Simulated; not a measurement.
A set of cells, compared by their volume per atom.

Cell A: Tl (hcp, P6₃/mmc), 2 atoms in the cell, k-point mesh 24×24×12 on the run's own vectors.
```yaml
crystal:
  lattice:
    - [3.59051, 0.00000, 0.00000]
    - [-1.79526, 3.10947, 0.00000]
    - [0.00000, 0.00000, 5.63764]
  atoms:
    - { symbol: Tl, position: [0.33333, 0.66667, 0.75000] }
    - { symbol: Tl, position: [0.66667, 0.33333, 0.25000] }
```

Cell B: Tl (diamond, Fd-3m), 2 atoms in the cell; this is a structure built by hand that this text hasn't matched to a measured one, k-point mesh 14×14×14 on the run's own vectors.
```
Tl
1.0
    0.00000     3.56581     3.56581
    3.56581     0.00000     3.56581
    3.56581     3.56581     0.00000
Tl
2
Cartesian
  0.00000   0.00000   0.00000
  1.78291   1.78291   1.78291
```

Plane-wave PAW calculations with the program, its default PAW set. Each column's cells are at rest at that level. The structures are the rest points that the relaxations reached, not proven lowest. The meshes named are those of the closing points.

Values (Å³):

| system | PBE | r2SCAN (own geometry) |
|---|---|---|
| A | 31.47 | 30.12 |
| B | 45.34 | 41.98 |

With PBE the value of B exceeds that of A by 13.87 Å³. With r2SCAN (own geometry) the value of B exceeds that of A by 11.86 Å³.
